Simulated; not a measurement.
Born–Oppenheimer molecular dynamics of C2H5O (8 atoms, charge -1, multiplicity 1). It starts at the highest image of a converged band, a first-order saddle point between two minima.

The calculation used UKS r2SCANh-D4/6-31G.

```
ensemble                      : NVE (velocity Verlet)
time step                     : 0.5 fs
steps asked                   : 200
starting velocities drawn for : 100 K
seed                          : 12671
```

Frames 2.5 fs apart, positions in Å.

Velocities at 40.0 fs (Å/ps):

```
C 5.36 -3.81 18.94
C -6.24 -3.27 -16.71
O -0.43 12.59 4.99
H -5.93 -26.05 -39.68
H 5.59 -14.56 -22.95
H 25.63 -49.52 -19.37
H 12.78 5.76 -16.24
H -20.68 -31.14 -7.46
```

```xyz
8
Properties=species:S:1:pos:R:3 time_fs=40.0 energy_less_start_eV=-0.972 T=1352
C -0.373 0.860 -0.145
C -0.097 -0.716 -0.424
O 0.740 -1.220 0.898
H -0.998 1.402 -1.067
H 0.648 1.291 -0.200
H -0.515 1.001 0.964
H -1.018 -1.290 -0.120
H 1.677 -1.350 0.585
8
Properties=species:S:1:pos:R:3 time_fs=42.5 energy_less_start_eV=-0.868 T=1221
C -0.356 0.848 -0.105
C -0.111 -0.723 -0.466
O 0.739 -1.187 0.909
H -0.983 1.302 -1.071
H 0.659 1.263 -0.270
H -0.498 0.903 0.927
H -1.005 -1.268 -0.164
H 1.607 -1.421 0.562
8
Properties=species:S:1:pos:R:3 time_fs=45.0 energy_less_start_eV=-1.240 T=1691
C -0.333 0.826 -0.086
C -0.119 -0.728 -0.505
O 0.735 -1.153 0.920
H -0.936 1.163 -0.900
H 0.659 1.251 -0.337
H -0.572 0.869 0.980
H -1.056 -1.250 -0.203
H 1.551 -1.491 0.518
8
Properties=species:S:1:pos:R:3 time_fs=47.5 energy_less_start_eV=-1.029 T=1427
C -0.298 0.790 -0.073
C -0.122 -0.729 -0.536
O 0.730 -1.119 0.927
H -0.991 1.084 -0.736
H 0.649 1.257 -0.359
H -0.672 0.884 1.032
H -1.139 -1.228 -0.240
H 1.504 -1.562 0.469
8
Properties=species:S:1:pos:R:3 time_fs=50.0 energy_less_start_eV=-1.070 T=1477
C -0.258 0.741 -0.054
C -0.124 -0.729 -0.554
O 0.727 -1.087 0.928
H -1.197 1.115 -0.688
H 0.642 1.292 -0.327
H -0.719 0.919 0.994
H -1.186 -1.181 -0.290
H 1.421 -1.613 0.454
8
Properties=species:S:1:pos:R:3 time_fs=52.5 energy_less_start_eV=-0.614 T=892
C -0.235 0.691 -0.042
C -0.127 -0.728 -0.560
O 0.724 -1.060 0.923
H -1.326 1.166 -0.632
H 0.631 1.353 -0.262
H -0.684 0.941 0.912
H -1.175 -1.120 -0.348
H 1.329 -1.656 0.471
8
Properties=species:S:1:pos:R:3 time_fs=55.0 energy_less_start_eV=-0.498 T=743
C -0.232 0.652 -0.046
C -0.128 -0.724 -0.555
O 0.718 -1.037 0.915
H -1.296 1.192 -0.556
H 0.597 1.405 -0.188
H -0.611 0.934 0.907
H -1.147 -1.078 -0.396
H 1.277 -1.726 0.495
8
Properties=species:S:1:pos:R:3 time_fs=57.5 energy_less_start_eV=-0.860 T=1203
C -0.244 0.636 -0.065
C -0.120 -0.719 -0.542
O 0.713 -1.020 0.903
H -1.129 1.180 -0.486
H 0.550 1.417 -0.138
H -0.532 0.878 1.022
H -1.159 -1.092 -0.417
H 1.242 -1.794 0.543
8
Properties=species:S:1:pos:R:3 time_fs=60.0 energy_less_start_eV=-0.605 T=885
C -0.266 0.644 -0.080
C -0.106 -0.716 -0.525
O 0.708 -1.013 0.887
H -0.984 1.181 -0.478
H 0.538 1.386 -0.125
H -0.443 0.761 1.135
H -1.183 -1.153 -0.411
H 1.197 -1.828 0.629
8
Properties=species:S:1:pos:R:3 time_fs=62.5 energy_less_start_eV=-1.046 T=1443
C -0.281 0.662 -0.075
C -0.089 -0.720 -0.503
O 0.703 -1.013 0.867
H -1.055 1.294 -0.593
H 0.598 1.328 -0.141
H -0.366 0.623 1.146
H -1.157 -1.222 -0.385
H 1.157 -1.856 0.730
8
Properties=species:S:1:pos:R:3 time_fs=65.0 energy_less_start_eV=-0.770 T=1092
C -0.297 0.694 -0.060
C -0.072 -0.731 -0.482
O 0.698 -1.017 0.846
H -1.157 1.379 -0.693
H 0.689 1.254 -0.177
H -0.336 0.530 1.050
H -1.070 -1.273 -0.346
H 1.130 -1.905 0.819
8
Properties=species:S:1:pos:R:3 time_fs=67.5 energy_less_start_eV=-0.642 T=930
C -0.315 0.737 -0.052
C -0.055 -0.747 -0.466
O 0.695 -1.027 0.829
H -1.153 1.355 -0.678
H 0.730 1.178 -0.221
H -0.374 0.527 0.966
H -0.978 -1.313 -0.298
H 1.090 -1.930 0.880
```

Of the whole run (100 fs, mean temperature of the second half 1135 K): The conserved energy stayed within 0.92 meV per atom of its start (net change -0.033 meV per atom), so the integration is sound. The system heated up, since it started high on the potential surface and ran downhill. A run of 0.1 ps of so small a system gives no equilibrium averages. The orbitals stay closed-shell, which can raise the energy where a bond breaks towards radicals; this wasn't checked here. Limits of this set-up: no polarisation functions, an anion without diffuse functions, the dipole of an ion depends on the origin.

The run took 10 min on 1 thread of Arm Neoverse V1, on a shared host, peak memory 0.14 GiB.
